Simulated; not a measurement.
The same path of C$_{2}$H$_{4}$FNO (9 atoms, charge 0, multiplicity 1) was run 3 times with different band settings. The coordinate that changes most is the dihedral O1–C2–N3–C4.

Level of theory: RKS PBE/cc-pVDZ.

Relaxed end points:

```xyz
9
Properties=species:S:1:pos:R:3
O -0.171 0.350 1.964
C -0.525 0.074 0.630
N 0.602 0.335 -0.264
C 0.731 -0.311 -1.338
F -0.132 -1.280 -1.777
H 0.256 1.231 1.947
H -1.376 0.707 0.268
H -0.856 -0.986 0.605
H 1.560 -0.167 -2.052
```

```xyz
9
Properties=species:S:1:pos:R:3
O 0.115 0.243 1.567
C -0.843 -0.107 0.595
N -0.376 -0.580 -0.701
C 0.729 -0.268 -1.208
F 1.682 0.572 -0.643
H 0.700 0.914 1.162
H -1.562 0.721 0.362
H -1.440 -0.927 1.043
H 1.082 -0.615 -2.194
```

Common settings: movable images 7; climbing image yes; spring 5.0 eV/Å²; start path through a guess of the saddle point; force threshold 0.03 eV/Å.

| run | optimiser | iteration limit | end points | largest step |
| --- | --- | --- | --- | --- |
| 1 | quadratic models (default) | 58 | relaxed | default |
| 2 | quadratic models (default) | 60 | as typed, not relaxed | default |
| 3 | fire | 60 | relaxed | 0.02 Å |

(1) What does each run give, and how far can it be trusted?

## Answers

(1) Run 1: converged after 19 iterations, highest image 0.126 eV above the first end. A vibrational analysis at the climbing image gives one clearly imaginary mode, 90i cm⁻¹: a first-order saddle point.
Run 2: not converged after 60 iterations, highest image 0.272 eV above the first end. The band didn't meet its force threshold, so its energies are provisional: the largest band force was still 0.06 eV/Å, and over the last iterations the top stayed at 0.27 eV. Neighbouring images lie up to 1.8 Å apart, so the band is torn or far too coarse. The end points aren't both relaxed to the band's threshold either. Inner images lie below an end point, which means an intermediate or an end that isn't the lowest structure nearby.
Run 3: not converged after 60 iterations, highest image 0.128 eV above the first end. The band didn't meet its force threshold, so its energies are provisional: the largest band force was still 0.21 eV/Å, and over the last iterations the top stayed at 0.13 eV.

Time and hardware: 6 timed runs behind this (2 unconverged or failed) lasted 50 s to 17 min of wall time each (median 3.6 min), on one thread of Arm Neoverse V1. Of these: PBE/cc-pVDZ relaxation (2 runs, 9 atoms), 50 to 57 s each; PBE/cc-pVDZ vibrational analysis, 84 s; PBE/cc-pVDZ path search (9 atoms), 5.8 min. Launch command: `dft run input.yaml --threads 1 --pin off --max-ram 2048MiB --backend cpu --events-out ev --progress --plain --runs-dir out`. Each time covers all that its run computed. The hosts were shared, so the times are rough. The program was a development build.
